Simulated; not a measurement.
How the band gap of rock-salt SrTe moves with the method

No measured gap is used here.

| level (code) | value (eV) | cell (Å³/atom) |
|---|---|---|
| LDA+SOC | [?] | 36.59 |
| BLYP | 1.85 | 36.59 |
| rVV10 | 1.69 | 37.77 |
| r²SCAN+SOC | [?] | 36.59 |
| B3LYP (VWN-RPA form) | 2.95 | 36.59 |
| PBE0 | 3.06 | 36.59 |
| Hartree–Fock | 7.69 | 36.59 |
| G0W0@r²SCAN | 3.21 ± 0.02 | 36.59 |

**Question.** What belongs in the gaps?

**Answer.** 
- LDA+SOC, value (eV): 1.29 (indirect)
- r²SCAN+SOC, value (eV): 1.82 (indirect)

Computed values are for a static lattice. Spin–orbit coupling is included only where a level's name says +SOC; with heavier elements it mostly lowers gaps and can invert bands.  A ± on a computed value is a rough bar: the spread of its extrapolation, a floor set from checks against published values, or a statistical error. rVV10: the gap is read on the k mesh or supercell of the run alone and can be too large. Values are at the measured cell; rVV10 at the level's own equilibrium cell. Cutoffs and k meshes differ between the levels. The program's density-functional and Hartree–Fock values are scalar-relativistic unless marked +SOC, with PAW data made under PBE.
